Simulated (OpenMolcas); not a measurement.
# HS (SMILES [SH]), step by step

Aim: the energy (ROHF/pcseg-0), then a single-point energy (FCI/pcseg-0) of HS. 

The calculation is run with OpenMolcas 26.06.

2 further runs of the same task are left out: 2 set aside as unsound or not needed.

### 1 The system as given

HS: 2 atoms, total charge 0, spin state doublet. SMILES: `[SH]`. The S1–H2 distance was set to 2.691 Å, away from the relaxed value.

### 2 The energy at ROHF/pcseg-0 (run 1)

step1.input

```
&gateway
  baslib=$CurrDir
  coord
  2
  angstrom
  S        1.723693      -0.563434       0.886387
  H       -0.574560       0.187810      -0.295460
  basis=pcseg-0
  group=NoSym

&seward

&scf
  uhf
  spin=2
  prorbitals=1 1

&rasscf
  fileorb=$Project.UnaOrb
  spin=2
  nactel=1 0 0
  inactive=8
  ras2=1
  outorbitals=Canonical
  orblisting=Nothing
```

The basis set pcseg-0 is read from a file made from the Basis Set Exchange's data (not shown).

The run is started by

```
$ export MOLCAS_MEM=1860
$ pymolcas step1.input > step1.log
```

The log of the run:

```text
--- Start Module: gateway ---

                                              &GATEWAY

                       available to each process: 1.9 GB of memory, 1 thread

 Basis Set     1 Label: S.PCSEG-0
 Basis set is read from library:.
 basistype.tbl is not found

 Basis Set     2 Label: H.PCSEG-0
 Basis set is read from library:.
 basistype.tbl is not found

++    Symmetry information:
      ---------------------

                    Character Table for C1

                             E
                    a        1  x, y, xy, Rz, z, xz, Ry, yz, Rx, I
--

++    Basis set information:
      ----------------------

      Basis set label: S.PCSEG-0.........

      Electronic valence basis set:
      ------------------
      Associated Effective Charge  16.000000 au
      Associated Actual Charge     16.000000 au
      Nuclear Model: Point charge

      Shell  nPrim  nBasis  Cartesian Spherical Contaminant
         s       9       4        X
         p       6       3        X

      Basis set label: H.PCSEG-0.........

      Electronic valence basis set:
      ------------------
      Associated Effective Charge   1.000000 au
      Associated Actual Charge      1.000000 au
      Nuclear Model: Point charge

      Shell  nPrim  nBasis  Cartesian Spherical Contaminant
         s       3       2        X
--

++    Molecular structure info:
      -------------------------

                    ************************************************
                    **** Cartesian Coordinates / bohr, angstrom ****
                    ************************************************

     Center  Label                x              y              z                     x              y              z
        1      S1               3.257308      -1.064736       1.675029              1.723693      -0.563434       0.886387
        2      H2              -1.085761       0.354909      -0.558338             -0.574560       0.187810      -0.295460
--

            Nuclear Potential Energy              3.14600184 au

--- Stop Module: gateway /rc=_RC_ALL_IS_WELL_ ---

--- Start Module: seward ---

                                              &SEWARD

                       available to each process: 1.9 GB of memory, 1 thread

               SEWARD will generate:
                  Multipole Moment integrals up to order  2
                  Kinetic Energy integrals
                  Nuclear Attraction integrals (point charge)
                  One-Electron Hamiltonian integrals
                  Velocity integrals
                  Orbital angular momentum around (  3.1246  -1.0214   1.6068 )
                  Velocity quadrupole around (  3.1246  -1.0214   1.6068 )
                  Two-Electron Repulsion integrals

                   Integrals are discarded if absolute value <: 1.00E-14
                   Integral cutoff threshold is set to       <: 1.00E-16

            Nuclear Potential Energy              3.14600184 au

      Basis set specifications :
      Symmetry species         a
      Basis functions           15

--- Stop Module: seward /rc=_RC_ALL_IS_WELL_ ---

--- Start Module: scf ---

                                                &SCF

                       available to each process: 1.9 GB of memory, 1 thread

++    Input section:
      --------------

      Header of the integral files:

      Cartesian coordinates in angstrom:
      -----------------------------------------------------
      No.  Label        X            Y            Z
      -----------------------------------------------------
       1   S1         1.72369300  -0.56343400   0.88638700
       2   H2        -0.57456000   0.18781000  -0.29546000
      -----------------------------------------------------
      Nuclear repulsion energy =    3.14600184
--

++    Orbital specifications:
      -----------------------

      Symmetry species               1
                                     a
      Frozen orbitals                0
      Occupied orbitals alpha        9
      Occupied orbitals beta         8
      Secondary orbitals alpha       6
      Secondary orbitals beta        7
      Deleted orbitals               0
      Total number of orbitals      15
      Number of basis functions     15
--

      Molecular charge                           0.000

++    Optimization specifications:
      ----------------------------

      SCF Algorithm: Conventional USCF
      D(i)-D(i-1) density differences are used
      Number of density matrices in core                 5
      Maximum number of NDDO SCF iterations            400
      Maximum number of HF SCF iterations              400
      Threshold for SCF energy change             1.00E-09
      Threshold for density matrix                1.00E-04
      Threshold for Fock matrix                   1.50E-04
      Threshold for linear dependence             1.00E-09
      Threshold at which DIIS is turned on        1.50E-01
      Maximum depth in the DIIS procedure                5
      Maximum depth in the BFGS Hessian update          30
      Threshold at which QNR/C2DIIS is turned on  7.50E-02
      Threshold for Norm(delta) (QNR/C2DIIS)      1.00E-03
      All orbitals punched on: UHFORB
--

      Input vectors read from INPORB
      Orbital file label: *Guess orbitals

++ Convergence information
                               UHF SCF        iterations: Energy and convergence statistics

Iter     Tot. SCF        One-elec.       Two-elec.     Energy      Max Dij or  Max Fij      DNorm      TNorm      AccCon     Time
         Energy          Energy          Energy        Change      Delta Norm                                                in Sec.
   1  -397.306823252  -553.666080217   153.213255122   0.00E+00    6.88E-01*   1.71E-01*    6.66E+00   6.85E+01   None         0.
   2  -397.385112002  -557.613352576   157.082238731  -7.83E-02*   4.85E-01*   7.32E-02*    1.03E+00   6.94E+01   EDIIS        0.
   3  -397.402632766  -554.152779125   153.604144517  -1.75E-02*   3.01E-01*   5.10E-02*    7.29E-01   6.86E+01   EDIIS        0.
   4  -397.415843741  -556.049320233   155.487474649  -1.32E-02*   2.96E-01*   4.79E-02*    3.72E-01   6.90E+01   EDIIS        0.
   5  -397.433286893  -555.193086236   154.613797499  -1.74E-02*   2.97E-01*   5.42E-02*    3.15E-01   6.88E+01   EDIIS        0.
   6  -397.461904723  -555.615338312   155.007431746  -2.86E-02*   2.65E-01*   5.59E-02*    3.69E-01   6.89E+01   EDIIS        0.
   7  -397.488705349  -555.556564869   154.921857677  -2.68E-02*   1.78E-01*   4.28E-02*    3.65E-01   6.89E+01   EDIIS        0.
   8  -397.501723555  -555.620872761   154.973147363  -1.30E-02*   9.74E-02*   2.48E-02*    2.62E-01   6.89E+01   EDIIS        0.
   9  -397.505701085  -555.636688537   154.984985609  -3.98E-03*   7.16E-03*   2.53E-02*    1.48E-01   6.90E+01   c2DIIS       0.
  10  -397.506922495  -555.653150388   155.000226050  -1.22E-03*   6.19E-03*   1.16E-03*    2.05E-02   6.90E+01   QNRc2DIIS    0.
  11  -397.506930446  -555.652034122   154.999101832  -7.95E-06*   4.29E-03*   4.81E-04*    6.78E-03   6.90E+01   QNRc2DIIS    0.
  12  -397.506932072  -555.652381148   154.999447233  -1.63E-06*   2.05E-04    4.33E-05     4.60E-03   6.90E+01   QNRc2DIIS    0.
  13  -397.506932082  -555.652176525   154.999242600  -9.33E-09*   3.49E-05    8.92E-06     4.98E-04   6.90E+01   QNRc2DIIS    0.
  14  -397.506932082  -555.652243250   154.999309325  -2.66E-10    9.38E-06    1.20E-06     1.04E-04   6.90E+01   QNRc2DIIS    0.

       Convergence after  14 Iterations
--

 *****************************************************************************************************************************
 *                                             SCF/KS-DFT Program, Final results                                             *
 *                                                       Final Results                                                       *
 *****************************************************************************************************************************

::    Total SCF energy                               -397.5069320818
      One-electron energy                            -555.6522432495
      Two-electron energy                             154.9993093246
      Nuclear repulsion energy                          3.1460018431
      Kinetic energy (interpolated)                   398.0038809454
      Virial theorem                                    0.9987513969
      Total spin, S(S+1)                                1.6867642446
      Total spin, S                                     0.8916767745
      Max non-diagonal density matrix element           0.0000049470
      Max non-diagonal Fock matrix element              0.0000007873

      All orbitals with orbital energies smaller than  E(LUMO)+0.5 are printed

++    Molecular orbitals:
      -------------------

      Title: UHF orbitals (alpha)

      Molecular orbitals for symmetry species 1: a

          Orbital            1         2         3         4         5         6         7         8         9        10
          Energy          -91.9396   -8.8792   -6.7065   -6.7061   -6.6852   -0.9653   -0.4745   -0.4741   -0.4201    0.0750
          Occ. No.          1.0000    1.0000    1.0000    1.0000    1.0000    1.0000    1.0000    1.0000    1.0000    0.0000

          Orbital           11
          Energy            0.5388
          Occ. No.          0.0000

--

      All orbitals with orbital energies smaller than  E(LUMO)+0.5 are printed

++    Molecular orbitals:
      -------------------

      Title: UHF orbitals (beta)

      Molecular orbitals for symmetry species 1: a

          Orbital            1         2         3         4         5         6         7         8         9        10
          Energy          -91.9212   -8.8611   -6.6755   -6.6611   -6.6606   -0.7577   -0.5002   -0.3655    0.0237    0.0293
          Occ. No.          1.0000    1.0000    1.0000    1.0000    1.0000    1.0000    1.0000    1.0000    0.0000    0.0000

--

++    Molecular charges:
      ------------------

      Mulliken charges per centre and basis function type
      ---------------------------------------------------

                            S1                      H2
                     alpha        beta       alpha        beta
      1s           2.9996      2.9997      0.0117      0.9894
      2px          1.9917      1.0111      0.0000      0.0000
      2pz          1.9978      1.2090      0.0000      0.0000
      2py          1.9991      1.7907      0.0000      0.0000
      Total        8.9883      7.0106      0.0117      0.9894
      Total             15.9989                  1.0011

      Charge            0.0011                 -0.0011

      Total electronic charge=   17.000000

      Total            charge=   -0.000000
--

++    Molecular orbitals:
      -------------------

      Title: Natural orbitals

      Molecular orbitals for symmetry species 1: a

          Orbital            1         2         3         4         5         6         7         8         9        10
          Energy          -91.9291   -8.8677   -6.6776   -6.6836   -6.6836   -0.8647   -0.3955   -0.2762   -0.2202   -0.1336
          Occ. No.          2.0000    2.0000    2.0000    2.0000    2.0000    1.9999    1.9999    1.2493    1.0000    0.7507

          Orbital           11        12        13        14        15
          Energy            1.0543    0.6139    1.0453    1.0747    0.8059
          Occ. No.          0.0001    0.0001    0.0000    0.0000    0.0000

--

++    Molecular properties:
      ---------------------

      Charge (e):
                      =   -0.0000
      Dipole Moment (debye):
      Origin of the operator (angstrom)=    1.6535   -0.5405    0.8503
                   X= -1.0196E-02               Y=  3.3329E-03               Z= -5.2434E-03           Total=  1.1940E-02
      Quadrupole Moment (debye*angstrom):
      Origin of the operator (angstrom)=    1.6535   -0.5405    0.8503
                  XX= -1.3262E+01              XY= -1.4583E-01              XZ= -5.2697E-02              YY= -1.5408E+01
                  YZ= -1.0933E+00              ZZ= -1.3834E+01
      In traceless form (debye*angstrom)
                  XX=  1.3588E+00              XY= -2.1875E-01              XZ= -7.9046E-02              YY= -1.8596E+00
                  YZ= -1.6400E+00              ZZ=  5.0086E-01
--

--- Stop Module: scf /rc=_RC_ALL_IS_WELL_ ---

--- Start Module: rasscf ---

                                              &RASSCF

                       available to each process: 1.9 GB of memory, 1 thread

      Header of the ONEINT file:
      --------------------------

      OrdInt status: non-squared

      Cartesian coordinates in angstrom:
      -----------------------------------------------------
      No.  Label        X            Y            Z
      -----------------------------------------------------
       1   S1         1.72369300  -0.56343400   0.88638700
       2   H2        -0.57456000   0.18781000  -0.29546000
      -----------------------------------------------------
      Nuclear repulsion energy =    3.14600184

++    Wave function specifications:
      -----------------------------

      Number of closed shell electrons          16
      Number of electrons in active shells       1
      Max number of holes in RAS1 space          0
      Max nr of electrons in RAS3 space          0
      Number of inactive orbitals                8
      Number of active orbitals                  1
      Number of secondary orbitals               6
      Spin quantum number                      0.5
      State symmetry                             1
--

++    Orbital specifications:
      -----------------------

      Symmetry species                           1
                                                 a
      Frozen orbitals                            0
      Inactive orbitals                          8
      Active orbitals                            1
      RAS1 orbitals                              0
      RAS2 orbitals                              1
      RAS3 orbitals                              0
      Secondary orbitals                         6
      Deleted orbitals                           0
      Number of basis functions                 15
--

++    CI expansion specifications:
      ----------------------------

      Number of CSFs                             1
      Number of determinants                     1
      Number of root(s) required                 1
      Root chosen for geometry opt.              1
      CI root used                               1

      highest root included in the CI            1
      max. size of the explicit Hamiltonian      1
--

++    Optimization specifications:
      ----------------------------

      RASSCF algorithm: Conventional
      Maximum number of macro iterations       200
      Maximum number of SX iterations          100
      Threshold for RASSCF energy            1.000E-08
      Threshold for max MO rotation          1.000E-01
      Threshold for max BLB element          1.000E-04
      Level shift parameter                  5.000E-01
      Make Quasi-Newton update
--

      The MO-coefficients are taken from the file:
      step1.UnaOrb
      Title:UHF natural orbitals

      Total molecular charge    0.00

      ************************************************************************************************************************
      *                                            Wave function control section                                             *
      ************************************************************************************************************************

                                         RASSCF iterations: Energy and convergence statistics
                                         ----------------------------------------------------

          iter iter root      energy       change     param      element    value   shift minimum  type update hh:mm:ss
 Nr of preliminary CI iterations:   1
        1   1    7    1  -397.39863072    0.00E+00   3.50E-02    8  15 1 -1.07E-01*  0.37   0.00    SX    NO    0:00:00
        2   1    7    1  -397.40680399   -8.17E-03* -1.30E-02    8  15 1 -3.83E-02*  0.36   0.00    SX    NO    0:00:00
        3   1    6    1  -397.40798407   -1.18E-03*  5.21E-03    8  15 1 -1.49E-02*  0.36   0.00    SX    NO    0:00:00
        4   1    6    1  -397.40820510   -2.21E-04*  2.25E-03    8  15 1 -6.23E-03*  0.36   0.00    SX    NO    0:00:00
        5   1    6    1  -397.40825740   -5.23E-05*  2.33E-03    8  15 1 -2.82E-03*  0.36   2.05    LS   YES    0:00:00
        6   1    5    1  -397.40827589   -1.85E-05*  7.06E-04    8  10 1 -8.61E-04*  0.36   1.01    QN   YES    0:00:00
        7   1    5    1  -397.40827739   -1.50E-06*  4.80E-04    8  10 1 -3.71E-04*  0.36   1.68    LS   YES    0:00:00
        8   1    4    1  -397.40827768   -2.94E-07*  4.61E-05    8  12 1  1.21E-04*  0.36   1.00    QN   YES    0:00:00
        9   1    4    1  -397.40827770   -1.84E-08*  3.77E-05    8  12 1  5.60E-05   0.36   1.84    QN   YES    0:00:00
       10   1    3    1  -397.40827770   -5.34E-09   1.02E-06    6  15 1  4.39E-06   0.36   1.01    QN   YES    0:00:00
      Convergence after 10 iterations
       11   1    3    1  -397.40827770   -1.61E-11   1.02E-06    6  15 1  1.41E-06   0.36   1.01    QN   YES    0:00:00

      ************************************************************************************************************************
                                                      Wave function printout:
                       occupation of active orbitals, and spin coupling of open shells (u,d: Spin up or down)
      ************************************************************************************************************************

      Note: transformation to natural orbitals
      has been made, which may change the order of the CSFs.

      printout of CI-coefficients larger than  0.05 for root  1
      energy=    -397.408278
      conf/sym  1     Coeff  Weight
             1  u   1.00000 1.00000

      Natural orbitals and occupation numbers for root  1
      sym 1:   1.000000

      ************************************************************************************************************************
      *                                                    Final results                                                     *
      ************************************************************************************************************************

++    Final optimization conditions:
      ------------------------------

      Average CI energy                            -397.40827770
      RASSCF energy for state  1                   -397.40827770
      Super-CI energy                                -0.00000000
      RASSCF energy change                           -0.00000000
      Max change in MO coefficients               1.362E-06
      Max non-diagonal density matrix element     1.023E-06
      Maximum BLB matrix element                  1.409E-06
      (orbital pair   6,  15 in symmetry   1)
      Norm of electronic gradient            2.322E-06
--

      Final state energy(ies):
      ------------------------

::    RASSCF root number  1 Total energy:   -397.40827770
      Von Neumann Entropy (Root   1) =  0.50000

      Mulliken population analysis for root number:  1
      -----------------------------------------------

++    Molecular charges:
      ------------------

      Mulliken charges per centre
      ---------------------------

                S1      H2
      Total   15.9998  1.0002

      N-E      0.0002 -0.0002

      Total electronic charge=   17.000000

      Total            charge=   -0.000000
--

      Expectation values of various properties for root number:  1
      -----------------------------------------------------------

++    Molecular properties:
      ---------------------

      Charge (e):
                      =   -0.0000
      Dipole Moment (debye):
      Origin of the operator (angstrom)=    1.6535   -0.5405    0.8503
                   X= -2.6705E-01               Y=  8.7292E-02               Z= -1.3733E-01           Total=  3.1272E-01
      Quadrupole Moment (debye*angstrom):
      Origin of the operator (angstrom)=    1.6535   -0.5405    0.8503
                  XX= -1.2341E+01              XY= -5.5937E-01              XZ=  6.0138E-01              YY= -1.5595E+01
                  YZ= -1.2934E+00              ZZ= -1.3840E+01
      In traceless form (debye*angstrom)
                  XX=  2.3767E+00              XY= -8.3906E-01              XZ=  9.0206E-01              YY= -2.5041E+00
                  YZ= -1.9401E+00              ZZ=  1.2745E-01
--

      Mulliken spin population analysis for root number:  1
      ---------------------------------------------------

++    Molecular charges:
      ------------------

      Mulliken spin population per centre
      ---------------------------

                S1      H2
      Total    1.0000  0.0000

      Total electronic spin=    1.000000
--

      Canonical orbitals are written to the RASORB file
      Natural orbitals for root   1 are written to the RASORB.1 file
      Spin density orbitals for root   1 are written to the SPDORB.1 file

--- Stop Module: rasscf /rc=_RC_ALL_IS_WELL_ ---

.##################.
.# Happy landing! #.
.##################.

    Timing: Wall=2.20 User=1.69 System=0.49
```

Run time: 2.5 s. Hardware: 1 thread of Arm Neoverse V1, shared host; peak memory 0.37 GiB.

(Continued in part 2 of 2.)
